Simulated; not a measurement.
# PBE/cc-pVDZ run of C4H7NO (2-methyloxazoline)

Aim: the vertical singlet–triplet gap of C4H7NO (2-methyloxazoline) at PBE/cc-pVDZ, from 2 runs. 

Program for the calculation: unnamed code.

65 further runs of the same task are left out: 65 set aside as unsound or not needed. Runs told in other sessions of the task aren't counted.

## Step 1: Starting point

C4H7NO has 13 atoms, charge 0, and is taken as a singlet. SMILES: `CC1=NCCO1`. The shape is that of a PBE0-D4/def2-TZVP optimisation.

Bond lengths: C1–C2 1.480 Å, C2–N3 1.265 Å, N3–C4 1.458 Å, C4–C5 1.539 Å, C2–O6 1.357 Å, C5–O6 1.435 Å, C1–H7 1.087 Å, C1–H8 1.092 Å, C1–H9 1.092 Å, C4–H10 1.093 Å, C4–H11 1.093 Å, C5–H12 1.092 Å, C5–H13 1.092 Å. Some angles: C1–C2–N3 126.6°, C1–C2–O6 114.9°, N3–C2–O6 118.5°, C2–N3–C4 106.8°, N3–C4–C5 104.8°, C4–C5–O6 103.8°, C2–O6–C5 106.1°, C2–C1–H7 109.6°, C2–C1–H8 110.1°, C2–C1–H9 110.1°.

## Step 2: A single-point energy at PBE/cc-pVDZ

run.yaml

```yaml
crystal:
  periodic: [false, false, false]
  atoms:
    - symbol: C
      position_ang: [-1.359820, -0.816450, 1.439010]
    - symbol: C
      position_ang: [-0.377510, -0.344290, 0.437550]
    - symbol: N
      position_ang: [0.524080, -1.035830, -0.117470]
    - symbol: C
      position_ang: [1.239190, -0.145560, -1.023300]
    - symbol: C
      position_ang: [0.543370, 1.217660, -0.863660]
    - symbol: O
      position_ang: [-0.484280, 0.966720, 0.105630]
    - symbol: H
      position_ang: [-1.197090, -1.872220, 1.640680]
    - symbol: H
      position_ang: [-2.375960, -0.662720, 1.069020]
    - symbol: H
      position_ang: [-1.258220, -0.243200, 2.363190]
    - symbol: H
      position_ang: [2.297590, -0.110470, -0.751630]
    - symbol: H
      position_ang: [1.180300, -0.529250, -2.045330]
    - symbol: H
      position_ang: [0.070050, 1.576310, -1.779680]
    - symbol: H
      position_ang: [1.198290, 1.999320, -0.474030]
basis:
  gaussian: {orbitals: cc-pVDZ}
total_charge: 0
accuracy: high
hamiltonian: {xc: {name: PBE}}
output: {orbitals: {seedname: orbitals}}
```

Run with:

```bash
$ dft run run.yaml --threads 1 --pin off --max-ram 3480MiB --events-out events.jsonl --progress --plain --runs-dir runs
```

Standard output:

```text
Warning: RAYON_NUM_THREADS=1 ignored (pool sized by the plan → 1); use --threads N
Functional definition: PBE
  name "PBE"
  parameter kappa = 0.804
  parameter beta = 0.06672455060314922
  exchange = pbe_x(kappa = kappa, mu = beta*pi^2/3)
  correlation = pbe_c(beta = beta)
2940 factors; integrals over basis functions are off by at most 3.4e-9 eV
mean field evaluation 1: about -7779.3992 eV, gradient 6.5e1 eV
mean field evaluation 2: about -7766.1618 eV, gradient 9.7e1 eV
mean field evaluation 4: about -7789.6003 eV, gradient 6.9e0 eV
mean field evaluation 8: about -7789.6885 eV, gradient 1.6e-1 eV
mean field evaluation 16: about -7789.6886 eV, gradient 5.7e-5 eV
mean field -7789.68856263 eV, -286.2657746360 hartree, gradient 3.0e-8 eV, S^2 0.000000; 0 other end points of the search recorded, 0 dependent functions left out
reference -7789.68856631 eV, -286.2657747714 hartree; 23, 23 occupied and 96, 96 virtual orbitals, 2940 factors
Total energy: -7789.68856631 eV, -286.2657747714 hartree
```

Run time: 11 s. Hardware: 1 thread of Arm Neoverse V2, shared host; peak memory 0.41 GiB.

## Step 3: The triplet, same level

input.yaml

```yaml
crystal:
  periodic: [false, false, false]
  atoms:
    - {symbol: C, position_ang: [-1.359820, -0.816450, 1.439010]}
    - {symbol: C, position_ang: [-0.377510, -0.344290, 0.437550]}
    - {symbol: "N", position_ang: [0.524080, -1.035830, -0.117470]}
    - {symbol: C, position_ang: [1.239190, -0.145560, -1.023300]}
    - {symbol: C, position_ang: [0.543370, 1.217660, -0.863660]}
    - {symbol: O, position_ang: [-0.484280, 0.966720, 0.105630]}
    - {symbol: H, position_ang: [-1.197090, -1.872220, 1.640680]}
    - {symbol: H, position_ang: [-2.375960, -0.662720, 1.069020]}
    - {symbol: H, position_ang: [-1.258220, -0.243200, 2.363190]}
    - {symbol: H, position_ang: [2.297590, -0.110470, -0.751630]}
    - {symbol: H, position_ang: [1.180300, -0.529250, -2.045330]}
    - {symbol: H, position_ang: [0.070050, 1.576310, -1.779680]}
    - {symbol: H, position_ang: [1.198290, 1.999320, -0.474030]}
basis:
  gaussian: {orbitals: cc-pVDZ}
hamiltonian: {xc: {name: PBE}}
output: {orbitals: {seedname: orbitals}}
accuracy: high
magnetization: {spin_polarized: true, initial_magnetization: 2}
```

Run with:

```bash
$ dft run input.yaml --threads 1 --pin off --max-ram 3480MiB --events-out events.jsonl --progress --plain --runs-dir runs
```

Standard output:

```text
Warning: RAYON_NUM_THREADS=1 ignored (pool sized by the plan → 1); use --threads N
Functional definition: PBE
  name "PBE"
  parameter kappa = 0.804
  parameter beta = 0.06672455060314922
  exchange = pbe_x(kappa = kappa, mu = beta*pi^2/3)
  correlation = pbe_c(beta = beta)
2940 factors; integrals over basis functions are off by at most 3.4e-9 eV
mean field evaluation 1: about -7773.8369 eV, gradient 4.6e1 eV
mean field evaluation 2: about -7741.3185 eV, gradient 8.6e1 eV
mean field evaluation 4: about -7784.5077 eV, gradient 7.9e0 eV
mean field evaluation 8: about -7784.7864 eV, gradient 5.2e-1 eV
mean field evaluation 16: about -7784.7805 eV, gradient 5.9e-4 eV
mean field evaluation 32: about -7778.7925 eV, gradient 2.2e1 eV
mean field -7784.78054789 eV, -286.0854084213 hartree, gradient 3.1e-8 eV, S^2 2.004539; 3 other end points of the search recorded, 0 dependent functions left out
reference -7784.78055195 eV, -286.0854085705 hartree; 24, 22 occupied and 95, 97 virtual orbitals, 2940 factors
Total energy: -7784.78055195 eV, -286.0854085705 hartree
```

It took 25 s on 1 thread of Arm Neoverse V2, shared host; peak memory 0.52 GiB.

## Step 4: Summary of results

Level: PBE/cc-pVDZ.

| quantity | value |
| --- | --- |
| singlet: total energy | -286.26577 Eh |
| singlet: HOMO energy | -5.43 eV |
| singlet: LUMO energy | 0.02 eV |
| singlet: HOMO–LUMO gap | 5.45 eV |
| triplet: total energy | -286.08541 Eh |
| triplet: HOMO energy (highest over α and β) | -0.64 eV |
| triplet: ⟨S²⟩ | 2.005 |
| vertical energy of the triplet above the singlet | 4.908 eV |

At this shape the triplet lies 4.91 eV (474 kJ/mol) above the singlet.
